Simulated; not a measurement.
Input (B3LYP-D3(BJ)/def2-TZVP):

Input:
```yaml
crystal:
  periodic: [false, false, false]
  atoms:
    - {symbol: N, position_ang: [-1.13626477, 0.03137424, -0.02514473]}
    - {symbol: N, position_ang: [-0.00404712, 0.02100750, -0.01586842]}
    - {symbol: O, position_ang: [1.12117143, 0.01124757, -0.00712737]}
basis:
  gaussian:
    orbitals: def2-TZVP
hamiltonian:
  xc: b3lyp
  dispersion: d3bj
total_charge: 1
magnetization: {spin_polarized: true, initial_magnetization: 1}
relax: {f_tol: 0.002, max_steps: 150}
```

End of the output:

```
461 factors; their error is unknown
mean field: 0.24 GiB planned
mean field evaluation 96: about -5014.2159 eV, gradient 2.1e-5 eV
mean field -5014.21588357 eV, -184.2690349635 hartree, gradient 6.1e-11 eV, S^2 0.770415; 0 other end points of the search recorded, 0 dependent functions left out
the calculation of the forces begins
reference -5014.21601603 eV, -184.2690398312 hartree; 11, 10 occupied and 82, 83 virtual orbitals, 461 factors
relax step   3: F+E_penalty+E_count = -5014.26455294 eV  Δ(F+E_penalty+E_count) = -1.346e-2 eV  max|allowed force component| = 8.801e-1 eV/Å  Δτ_max = 0.0088 Å  (155 SCF iters, accepted)
these checks for a lower state are left out or cut short: starts, cluster_reference, orbital_swaps, neighbouring_geometries, increment
integrals: 0.01 GiB planned
461 factors; their error is unknown
mean field: 0.24 GiB planned
mean field -5014.21928479 eV, -184.2691599560 hartree, gradient 2.5e-6 eV, S^2 0.769801; 0 other end points of the search recorded, 0 dependent functions left out
the calculation of the forces begins
reference -5014.21941704 eV, -184.2691648164 hartree; 11, 10 occupied and 82, 83 virtual orbitals, 461 factors
relax step   4: F+E_penalty+E_count = -5014.26795724 eV  Δ(F+E_penalty+E_count) = -3.404e-3 eV  max|allowed force component| = 3.140e-1 eV/Å  Δτ_max = 0.0069 Å  (91 SCF iters, accepted)
these checks for a lower state are left out or cut short: starts, cluster_reference, orbital_swaps, neighbouring_geometries, increment
integrals: 0.01 GiB planned
461 factors; their error is unknown
mean field: 0.24 GiB planned
mean field evaluation 128: about -5014.2198 eV, gradient 3.3e-5 eV
mean field -5014.21979183 eV, -184.2691785894 hartree, gradient 5.7e-6 eV, S^2 0.770086; 0 other end points of the search recorded, 0 dependent functions left out
the calculation of the forces begins
reference -5014.21992420 eV, -184.2691834540 hartree; 11, 10 occupied and 82, 83 virtual orbitals, 461 factors
relax step   5: F+E_penalty+E_count = -5014.26845332 eV  Δ(F+E_penalty+E_count) = -4.961e-4 eV  max|allowed force component| = 3.252e-3 eV/Å  Δτ_max = 0.0022 Å  (107 SCF iters, accepted)
these checks for a lower state are left out or cut short: starts, cluster_reference, orbital_swaps, neighbouring_geometries, increment
integrals: 0.01 GiB planned
461 factors; their error is unknown
mean field: 0.24 GiB planned
mean field -5014.21979204 eV, -184.2691785971 hartree, gradient 7.2e-6 eV, S^2 0.770085; 0 other end points of the search recorded, 0 dependent functions left out
the calculation of the forces begins
reference -5014.21992441 eV, -184.2691834617 hartree; 11, 10 occupied and 82, 83 virtual orbitals, 461 factors
relax step   6: F+E_penalty+E_count = -5014.26845348 eV  Δ(F+E_penalty+E_count) = -1.565e-7 eV  max|allowed force component| = 3.402e-5 eV/Å  Δτ_max = 0.0001 Å  (94 SCF iters, accepted)
integrals: 0.01 GiB planned
461 factors; their error is unknown
mean field: 0.24 GiB planned
mean field evaluation 160: about -5014.2198 eV, gradient 7.2e-6 eV
mean field evaluation 192: about -5014.2198 eV, gradient 7.2e-6 eV
mean field -5014.21979204 eV, -184.2691785971 hartree, gradient 7.2e-6 eV, S^2 0.770085; 2 other end points of the search recorded, 0 dependent functions left out
the calculation of the forces begins
reference -5014.21992441 eV, -184.2691834617 hartree; 11, 10 occupied and 82, 83 virtual orbitals, 461 factors
Total energy: -5014.26858585 eV, -184.2709717368 hartree
Atom 0 at    -1.158186     0.031476    -0.025237 Å, force    -0.000034    -0.000001     0.000001 eV/Å
Atom 1 at    -0.023099     0.021359    -0.016180 Å, force     0.000023     0.000003    -0.000002 eV/Å
Atom 2 at     1.162145     0.010795    -0.006724 Å, force     0.000011    -0.000001     0.000001 eV/Å
Dipole moment:    -0.033084     0.000295    -0.000264 e Å
```
